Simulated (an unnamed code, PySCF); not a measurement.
Pulling on the C1–N2 bond in CHN (SMILES C#N) (multiplicity 1 held, fragments rigid). Energies count from the point at 1.146 Å.
Geometry at that point (charge 0, multiplicity 1):
```tsv
atom	x (Å)	y (Å)	z (Å)
C	0.0000	0.0000	-0.4969
N	0.0000	0.0000	0.6493
H	0.0000	0.0000	-1.5636
```

R- and RO- levels are restricted; in cc, def2 and unpolarised 6-31G sets they are followed outwards from rest.

Cores are frozen in the correlated methods. Rows in 6-31G* carry no dispersion term and start afresh at each structure (6-31G* with six Cartesian d functions).

Programs: unnamed code (Gaussian orbitals); PySCF for 6-31G* rows.

What is the computed energy at R = 3.668 Å (R-B3LYP/6-31G*)?

1446 kJ/mol

Estimate the energy at R = 3.668 Å that R-SCS-MP2/cc-pVTZ returns for this input.

1385 kJ/mol

Estimate the energy at R = 3.668 Å that R-MP2/cc-pVTZ returns for this input.

1413 kJ/mol

Doubts at one or more of the structures used: a restricted determinant that unrestricted orbitals would lower (R-B3LYP/6-31G*, R-MP2/cc-pVTZ, R-SCS-MP2/cc-pVTZ).

The unnamed code is a quantum-chemistry and plane-wave program.
